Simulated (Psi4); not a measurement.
**AlH3 (SMILES [H][Al]([H])[H]): B3LYP/aug-cc-pVDZ (sweep point 8)**

What is the vertical ionisation energy of AlH3 at B3LYP/aug-cc-pVDZ (sweep point 8)? 

The calculation is run with Psi4 1.11.

4 further runs of the same task are left out: 4 set aside as unsound or not needed.

**1. The structure to begin with**

AlH3: 4 atoms, total charge 0, spin state singlet. SMILES: `[H][Al]([H])[H]`. The shape comes from GFN2-xTB, which is rough for such elements, and wasn't checked as a minimum.

Bond lengths: Al1–H2 1.553 Å, Al1–H3 1.553 Å, Al1–H4 1.553 Å. Angles: H2–Al1–H3 120.0°, H2–Al1–H4 120.0°, H3–Al1–H4 120.0°.

**2. A single-point energy at B3LYP/aug-cc-pVDZ (sweep point 8)**

input.dat

```
memory 1600 MB

molecule system {
  0 1
  Al    -0.000010    -0.000020     0.000020
  H      1.552650    -0.030520     0.014610
  H     -0.749810     1.359840    -0.019120
  H     -0.802830    -1.329300     0.004480
  symmetry c1
}

set {
  basis aug-cc-pVDZ
  puream true
  scf_type pk
  dft_radial_points 250
  dft_spherical_points 1202
}

result = energy("b3lyp")
print_variables()
```

On the command line:

```console
$ psi4 -n 1 input.dat output.dat
```

output.dat:

```text
Psi4 1.11 release

   => Loading Basis Set <=

    Name: AUG-CC-PVDZ
    Role: ORBITAL
    Keyword: BASIS

         ---------------------------------------------------------
                                   SCF
                              RKS Reference
                        1 Threads,   1525 MiB Core
         ---------------------------------------------------------

  ==> Geometry <==

    Molecular point group: c1
    Full point group: C1

    Geometry (in Angstrom), charge = 0, multiplicity = 1:

       Center              X                  Y                   Z               Mass
    ------------   -----------------  -----------------  -----------------  -----------------
         AL          -0.000001343542    -0.000002687084     0.000003022970    26.981538530000
         H            1.552658656458    -0.030502687084     0.014593022970     1.007825032230
         H           -0.749801343542     1.359857312916    -0.019136977030     1.007825032230
         H           -0.802821343542    -1.329282687084     0.004463022970     1.007825032230

  Running in c1 symmetry.

  Rotational constants: A =      4.62397  B =      4.62344  C =      2.31185 [cm^-1]
  Rotational constants: A = 138623.22916  B = 138607.32477  C =  69307.63830 [MHz]
  Nuclear repulsion =   13.879459646128723

  Charge       = 0
  Multiplicity = 1
  Electrons    = 16
  Nalpha       = 8
  Nbeta        = 8

  ==> Algorithm <==

  SCF Algorithm Type is PK.
  DIIS enabled.
  MOM disabled.
  Fractional occupation disabled.
  Guess Type is SAD.
  Energy threshold   = 1.00e-06
  Density threshold  = 1.00e-06
  Integral threshold = 1.00e-12

  ==> Primary Basis <==

  Basis Set: AUG-CC-PVDZ
    Blend: AUG-CC-PVDZ
    Number of shells: 26
    Number of basis functions: 54
    Number of Cartesian functions: 56
    Spherical Harmonics?: true
    Max angular momentum: 2

  ==> DFT Potential <==

   => LibXC <=

    Version 7.1.2

   => Composite Functional: B3LYP <=

    B3LYP Hyb-GGA Exchange-Correlation Functional

    Deriv               =              1
    GGA                 =           TRUE
    Meta                =          FALSE

    Exchange Hybrid     =           TRUE
    MP2 Hybrid          =          FALSE

   => Exchange Functionals <=

    0.0800   Slater exchange
    0.7200         Becke 88

   => Exact (HF) Exchange <=

    0.2000               HF

   => Correlation Functionals <=

    0.1900   Vosko, Wilk & Nusair (VWN5_RPA)
    0.8100   Lee, Yang & Parr

   => LibXC Density Thresholds  <==

    XC_HYB_GGA_XC_B3LYP:  1.00E-15

   => Molecular Quadrature <=

    Radial Scheme          =       TREUTLER
    Pruning Scheme         =           NONE
    Nuclear Scheme         =       TREUTLER

    Blocking Scheme        =         OCTREE
    BS radius alpha        =              1
    Pruning alpha          =              1
    Radial Points          =            250
    Spherical Points       =           1202
    Total Points           =        1163614
    Total Blocks           =           7758
    Max Points             =            256
    Max Functions          =             54
    Weights Tolerance      =       1.00E-15

  ==> Integral Setup <==

  Using in-core PK algorithm.
   Calculation information:
      Number of atoms:                   4
      Number of AO shells:              26
      Number of primitives:             74
      Number of atomic orbitals:        56
      Number of basis functions:        54

      Integral cutoff                 1.00e-12
      Number of threads:                 1

  Performing in-core PK
  Using 2206710 doubles for integral storage.
  We computed 61776 shell quartets total.
  Whereas there are 61776 unique shell quartets.

  ==> DiskJK: Disk-Based J/K Matrices <==

    J tasked:                  Yes
    K tasked:                  Yes
    wK tasked:                  No
    Memory [MiB]:               64
    Schwarz Cutoff:          1E-12

  Cached 50.0% of DFT collocation blocks in 0.890 [GiB].

  Minimum eigenvalue in the overlap matrix is 1.4332052126E-03.
  Reciprocal condition number of the overlap matrix is 2.2608091033E-04.
    Using symmetric orthogonalization.

  ==> Pre-Iterations <==

  SCF Guess: Superposition of Atomic Densities via on-the-fly atomic UHF (no occupation information).

   -------------------------
    Irrep   Nso     Nmo
   -------------------------
     A         54      54
   -------------------------
    Total      54      54
   -------------------------

  ==> Iterations <==

                        Total Energy        Delta E     RMS |[F,P]|

   @RKS iter SAD:  -243.77482318185852   -2.43775e+02   0.00000e+00
   @RKS iter   1:  -244.18589405354743   -4.11071e-01   3.38273e-03 ADIIS/DIIS
   @RKS iter   2:  -244.21582252297239   -2.99285e-02   9.15011e-04 ADIIS/DIIS
   @RKS iter   3:  -244.21830374747236   -2.48122e-03   5.32281e-05 DIIS
   @RKS iter   4:  -244.21831118390412   -7.43643e-06   8.54884e-06 DIIS
   @RKS iter   5:  -244.21831134112082   -1.57217e-07   5.30602e-07 DIIS
  Energy and wave function converged.

  ==> Post-Iterations <==

   Electrons on quadrature grid:
      Ntotal   =   15.9999995258 ; deviation = -4.742e-07

    Orbital Energies [Eh]
    ---------------------

    Doubly Occupied:

       1A    -56.055886     2A     -4.141633     3A     -2.699951
       4A     -2.691244     5A     -2.691244     6A     -0.428447
       7A     -0.309518     8A     -0.309511

    Virtual:

       9A     -0.073999    10A      0.007405    11A      0.015092
      12A      0.015092    13A      0.025230    14A      0.030086
      15A      0.049405    16A      0.049407    17A      0.075704
      18A      0.075705    19A      0.077744    20A      0.077745
      21A      0.096107    22A      0.168697    23A      0.222913
      24A      0.222918    25A      0.229958    26A      0.247062
      27A      0.247063    28A      0.251713    29A      0.290526
      30A      0.290527    31A      0.300328    32A      0.353924
      33A      0.353932    34A      0.375787    35A      0.418640
      36A      0.452712    37A      0.452719    38A      0.556541
      39A      0.556552    40A      0.700863    41A      0.704842
      42A      0.704851    43A      0.951282    44A      0.983839
      45A      0.983876    46A      1.583265    47A      1.632414
      48A      1.663127    49A      1.663135    50A      1.706399
      51A      1.706410    52A      1.761864    53A      1.935610
      54A      1.935621

    Final Occupation by Irrep:
              A
    DOCC [     8 ]
    NA   [     8 ]
    NB   [     8 ]

  @RKS Final Energy:  -244.21831134112082

   => Energetics <=

    Nuclear Repulsion Energy =             13.8794596461287227
    One-Electron Energy =                -366.1656096199637886
    Two-Electron Energy =                 124.0026634875204650
    DFT Exchange-Correlation Energy =     -15.9348248548062497
    Empirical Dispersion Energy =           0.0000000000000000
    VV10 Nonlocal Energy =                  0.0000000000000000
    Total Energy =                       -244.2183113411208240

Computation Completed

Properties will be evaluated at   0.000000,   0.000000,   0.000000 [a0]

Properties computed using the SCF density matrix

 Multipole Moments:

 ------------------------------------------------------------------------------------
     Multipole            Electronic (a.u.)      Nuclear  (a.u.)        Total (a.u.)
 ------------------------------------------------------------------------------------

 L = 1.  Multiply by 2.5417464519 to convert [e a0] to [Debye]
 Dipole X            :         -0.0000659            0.0000350           -0.0000309
 Dipole Y            :         -0.0001282            0.0000699           -0.0000583
 Dipole Z            :          0.0001326           -0.0000787            0.0000539
 Magnitude           :                                                    0.0000852

 ------------------------------------------------------------------------------------

	total time  =         15 seconds =       0.25 minutes

  Variable Map:
  ----------------------------------------------------------------------------
  "CURRENT ENERGY"              =>    -244.218311341121
  "CURRENT REFERENCE ENERGY"    =>    -244.218311341121
  "DD SOLVATION ENERGY"         =>       0.000000000000
  "DFT FUNCTIONAL TOTAL ENERGY" =>    -244.218311341121
  "DFT TOTAL ENERGY"            =>    -244.218311341121
  "DFT VV10 ENERGY"             =>       0.000000000000
  "DFT XC ENERGY"               =>     -15.934824854806
  "GRID ELECTRONS ALPHA"        =>       7.999999762895
  "GRID ELECTRONS BETA"         =>       7.999999762895
  "GRID ELECTRONS TOTAL"        =>      15.999999525791
  "NUCLEAR REPULSION ENERGY"    =>      13.879459646129
  "ONE-ELECTRON ENERGY"         =>    -366.165609619964
  "PCM POLARIZATION ENERGY"     =>       0.000000000000
  "PE ENERGY"                   =>       0.000000000000
  "SCF ITERATION ENERGY"        =>    -244.218311341121
  "SCF ITERATIONS"              =>       5.000000000000
  "SCF TOTAL ENERGY"            =>    -244.218311341121
  "TWO-ELECTRON ENERGY"         =>     124.002663487520
  "XC GRID RADIAL POINTS"       =>     250.000000000000
  "XC GRID SPHERICAL POINTS"    =>    1202.000000000000
  "XC GRID TOTAL POINTS"        => 1163614.000000000000

  Array Variable Map:
  ----------------------------------------------------------------------------
  "CURRENT DIPOLE"              =>      -0.000030888242 ... 0.000053893936 1 by 3
  "SCF DIPOLE"                  =>      -0.000030888242 ... 0.000053893936 1 by 3
  "SCF TOTAL ENERGIES"          =>    -243.774823181859 ... -244.218311341121 1 by 6

    Psi4 run time: 0:00:15.52
```

Run time: 17 s. Hardware: 1 thread of Intel Xeon Platinum 8488C (Sapphire Rapids), shared host; peak memory 1.3 GiB.

**3. The doublet cation, same level**

alh3.in

```
memory 1600 MB

molecule {
  1 2
  Al    -0.000010    -0.000020     0.000020
  H      1.552650    -0.030520     0.014610
  H     -0.749810     1.359840    -0.019120
  H     -0.802830    -1.329300     0.004480
  symmetry c1
}

set {
  basis aug-cc-pVDZ
  reference uks
  puream true
  scf_type pk
  dft_radial_points 250
  dft_spherical_points 1202
  maxiter 150
}

energy_value = energy("b3lyp")
```

On the command line:

```console
$ psi4 -i alh3.in -o alh3.out -n 1
```

alh3.out:

```text
Psi4 1.11 release

   => Loading Basis Set <=

    Name: AUG-CC-PVDZ
    Role: ORBITAL
    Keyword: BASIS

         ---------------------------------------------------------
                                   SCF
                              UKS Reference
                        1 Threads,   1525 MiB Core
         ---------------------------------------------------------

  ==> Geometry <==

    Molecular point group: c1
    Full point group: C1

    Geometry (in Angstrom), charge = 1, multiplicity = 2:

       Center              X                  Y                   Z               Mass
    ------------   -----------------  -----------------  -----------------  -----------------
         AL          -0.000001343542    -0.000002687084     0.000003022970    26.981538530000
         H            1.552658656458    -0.030502687084     0.014593022970     1.007825032230
         H           -0.749801343542     1.359857312916    -0.019136977030     1.007825032230
         H           -0.802821343542    -1.329282687084     0.004463022970     1.007825032230

  Running in c1 symmetry.

  Rotational constants: A =      4.62397  B =      4.62344  C =      2.31185 [cm^-1]
  Rotational constants: A = 138623.22916  B = 138607.32477  C =  69307.63830 [MHz]
  Nuclear repulsion =   13.879459646128723

  Charge       = 1
  Multiplicity = 2
  Electrons    = 15
  Nalpha       = 8
  Nbeta        = 7

  ==> Algorithm <==

  SCF Algorithm Type is PK.
  DIIS enabled.
  MOM disabled.
  Fractional occupation disabled.
  Guess Type is SAD.
  Energy threshold   = 1.00e-06
  Density threshold  = 1.00e-06
  Integral threshold = 1.00e-12

  ==> Primary Basis <==

  Basis Set: AUG-CC-PVDZ
    Blend: AUG-CC-PVDZ
    Number of shells: 26
    Number of basis functions: 54
    Number of Cartesian functions: 56
    Spherical Harmonics?: true
    Max angular momentum: 2

  ==> DFT Potential <==

   => LibXC <=

    Version 7.1.2

   => Composite Functional: B3LYP <=

    B3LYP Hyb-GGA Exchange-Correlation Functional

    Deriv               =              1
    GGA                 =           TRUE
    Meta                =          FALSE

    Exchange Hybrid     =           TRUE
    MP2 Hybrid          =          FALSE

   => Exchange Functionals <=

    0.0800   Slater exchange
    0.7200         Becke 88

   => Exact (HF) Exchange <=

    0.2000               HF

   => Correlation Functionals <=

    0.1900   Vosko, Wilk & Nusair (VWN5_RPA)
    0.8100   Lee, Yang & Parr

   => LibXC Density Thresholds  <==

    XC_HYB_GGA_XC_B3LYP:  1.00E-15

   => Molecular Quadrature <=

    Radial Scheme          =       TREUTLER
    Pruning Scheme         =           NONE
    Nuclear Scheme         =       TREUTLER

    Blocking Scheme        =         OCTREE
    BS radius alpha        =              1
    Pruning alpha          =              1
    Radial Points          =            250
    Spherical Points       =           1202
    Total Points           =        1163614
    Total Blocks           =           7758
    Max Points             =            256
    Max Functions          =             54
    Weights Tolerance      =       1.00E-15

  ==> Integral Setup <==

  Using in-core PK algorithm.
   Calculation information:
      Number of atoms:                   4
      Number of AO shells:              26
      Number of primitives:             74
      Number of atomic orbitals:        56
      Number of basis functions:        54

      Integral cutoff                 1.00e-12
      Number of threads:                 1

  Performing in-core PK
  Using 2206710 doubles for integral storage.
  We computed 61776 shell quartets total.
  Whereas there are 61776 unique shell quartets.

  ==> DiskJK: Disk-Based J/K Matrices <==

    J tasked:                  Yes
    K tasked:                  Yes
    wK tasked:                  No
    Memory [MiB]:               64
    Schwarz Cutoff:          1E-12

  Cached 50.0% of DFT collocation blocks in 0.890 [GiB].

  Minimum eigenvalue in the overlap matrix is 1.4332052126E-03.
  Reciprocal condition number of the overlap matrix is 2.2608091033E-04.
    Using symmetric orthogonalization.

  ==> Pre-Iterations <==

  SCF Guess: Superposition of Atomic Densities via on-the-fly atomic UHF (no occupation information).

   -------------------------
    Irrep   Nso     Nmo
   -------------------------
     A         54      54
   -------------------------
    Total      54      54
   -------------------------

  ==> Iterations <==

                        Total Energy        Delta E     RMS |[F,P]|

   @UKS iter SAD:  -243.77482318185852   -2.43775e+02   0.00000e+00
   @UKS iter   1:  -243.78631046664557   -1.14873e-02   2.28418e-03 DIIS/ADIIS
   @UKS iter   2:  -243.71441174102742    7.18987e-02   4.51134e-03 DIIS/ADIIS
   @UKS iter   3:  -243.79887910962748   -8.44674e-02   1.08255e-03 DIIS/ADIIS
   @UKS iter   4:  -243.80190479707994   -3.02569e-03   7.45075e-04 DIIS/ADIIS
   @UKS iter   5:  -243.80314911152132   -1.24431e-03   4.20657e-04 DIIS/ADIIS
   @UKS iter   6:  -243.80414348418151   -9.94373e-04   2.09924e-04 DIIS/ADIIS
   @UKS iter   7:  -243.80429441733833   -1.50933e-04   1.71092e-04 DIIS/ADIIS
   @UKS iter   8:  -243.80440344994426   -1.09033e-04   1.59896e-04 DIIS/ADIIS
   @UKS iter   9:  -243.80452989174697   -1.26442e-04   1.39852e-04 DIIS/ADIIS
   @UKS iter  10:  -243.80474581883161   -2.15927e-04   5.53823e-05 DIIS
   @UKS iter  11:  -243.80477341598865   -2.75972e-05   1.38423e-05 DIIS
   @UKS iter  12:  -243.80477438683903   -9.70850e-07   1.01866e-05 DIIS
   @UKS iter  13:  -243.80477520897438   -8.22135e-07   1.02338e-06 DIIS
   @UKS iter  14:  -243.80477520639650    2.57788e-09   1.03106e-06 DIIS
   @UKS iter  15:  -243.80477521378734   -7.39084e-09   4.26539e-08 DIIS
  Energy and wave function converged.

  ==> Post-Iterations <==

   Electrons on quadrature grid:
      Nalpha   =    7.9999998279 ; deviation = -1.721e-07
      Nbeta    =    6.9999998948 ; deviation = -1.052e-07
      Ntotal   =   14.9999997227 ; deviation = -2.773e-07

   @Spin Contamination Metric:   1.060351032E-02
   @S^2 Expected:                7.500000000E-01
   @S^2 Observed:                7.606035103E-01
   @S   Expected:                5.000000000E-01
   @S   Observed:                5.000000000E-01

    Orbital Energies [Eh]
    ---------------------

    Alpha Occupied:

       1A    -56.372179     2A     -4.452708     3A     -3.008856
       4A     -3.008019     5A     -3.000067     6A     -0.750455
       7A     -0.638946     8A     -0.586778

    Alpha Virtual:

       9A     -0.313202    10A     -0.217740    11A     -0.188213
      12A     -0.176473    13A     -0.145271    14A     -0.120252
      15A     -0.109753    16A     -0.109726    17A     -0.101450
      18A     -0.086508    19A     -0.043661    20A     -0.039374
      21A     -0.034979    22A     -0.014148    23A      0.028355
      24A      0.030957    25A      0.055845    26A      0.059585
      27A      0.073675    28A      0.077252    29A      0.078615
      30A      0.086138    31A      0.090768    32A      0.139451
      33A      0.146562    34A      0.155913    35A      0.201905
      36A      0.218785    37A      0.227771    38A      0.330978
      39A      0.337341    40A      0.439358    41A      0.462214
      42A      0.478569    43A      0.671214    44A      0.724672
      45A      0.725368    46A      1.267503    47A      1.287244
      48A      1.379629    49A      1.394049    50A      1.397585
      51A      1.428585    52A      1.454359    53A      1.617562
      54A      1.663000

    Beta Occupied:

       1A    -56.371379     2A     -4.451940     3A     -3.008637
       4A     -3.003484     5A     -3.000210     6A     -0.688102
       7A     -0.554154

    Beta Virtual:

       8A     -0.517293     9A     -0.311128    10A     -0.195292
      11A     -0.179364    12A     -0.163459    13A     -0.141851
      14A     -0.110116    15A     -0.109043    16A     -0.104500
      17A     -0.100845    18A     -0.087150    19A     -0.040263
      20A     -0.037709    21A     -0.032198    22A     -0.010644
      23A      0.032253    24A      0.038405    25A      0.059138
      26A      0.059703    27A      0.084763    28A      0.084920
      29A      0.089193    30A      0.090147    31A      0.094240
      32A      0.151021    33A      0.155638    34A      0.163165
      35A      0.203969    36A      0.226456    37A      0.226743
      38A      0.336708    39A      0.347254    40A      0.462494
      41A      0.476133    42A      0.483011    43A      0.724687
      44A      0.740790    45A      0.749367    46A      1.323923
      47A      1.362382    48A      1.406347    49A      1.420309
      50A      1.436032    51A      1.458594    52A      1.495926
      53A      1.660575    54A      1.684223

    Final Occupation by Irrep:
              A
    DOCC [     7 ]
    SOCC [     1 ]
    NA   [     8 ]
    NB   [     7 ]

  @UKS Final Energy:  -243.80477521378734

   => Energetics <=

    Nuclear Repulsion Energy =             13.8794596461287227
    One-Electron Energy =                -361.2723757407378571
    Two-Electron Energy =                 119.2786993348125861
    DFT Exchange-Correlation Energy =     -15.6905584539907998
    Empirical Dispersion Energy =           0.0000000000000000
    VV10 Nonlocal Energy =                  0.0000000000000000
    Total Energy =                       -243.8047752137873374

  UHF NO Occupations:
  HONO-2 :    6  A 1.9987299
  HONO-1 :    7  A 1.9959598
  HONO-0 :    8  A 1.0000000
  LUNO+0 :    9  A 0.0040402
  LUNO+1 :   10  A 0.0012701
  LUNO+2 :   11  A 0.0000002
  LUNO+3 :   12  A 0.0000001

Computation Completed

Properties will be evaluated at   0.000000,   0.000000,   0.000000 [a0]

Properties computed using the SCF density matrix

 Multipole Moments:

 ------------------------------------------------------------------------------------
     Multipole            Electronic (a.u.)      Nuclear  (a.u.)        Total (a.u.)
 ------------------------------------------------------------------------------------

 L = 1.  Multiply by 2.5417464519 to convert [e a0] to [Debye]
 Dipole X            :          0.5267078            0.0000350            0.5267428
 Dipole Y            :         -0.0098742            0.0000699           -0.0098043
 Dipole Z            :          0.0050603           -0.0000787            0.0049816
 Magnitude           :                                                    0.5268576

 ------------------------------------------------------------------------------------

	total time  =         56 seconds =       0.93 minutes

    Psi4 run time: 0:00:55.90
```

Run time: 57 s. Hardware: 1 thread of Intel Xeon Platinum 8488C (Sapphire Rapids), shared host; peak memory 1.3 GiB.

**4. Results**

Level: B3LYP/aug-cc-pVDZ (sweep point 8).

```
                                          quantity          value
                        singlet AlH3: total energy  -244.21831 Eh
                       singlet AlH3: dipole moment         0.00 D
                         singlet AlH3: HOMO energy       -8.42 eV
                         singlet AlH3: LUMO energy       -2.01 eV
                       singlet AlH3: HOMO–LUMO gap        6.41 eV
                      doublet cation: total energy  -243.80478 Eh
doublet cation: HOMO energy (highest over α and β)      -15.08 eV
 doublet cation: LUMO energy (lowest over α and β)      -14.08 eV
                              doublet cation: ⟨S²⟩          0.761
vertical ionisation energy (to the doublet cation)      11.253 eV
```

**Reading.** The vertical ionisation energy comes to 11.25 eV (259 kcal/mol). The negative HOMO energy of the first species, 8.42 eV, lies 2.83 eV below that difference.
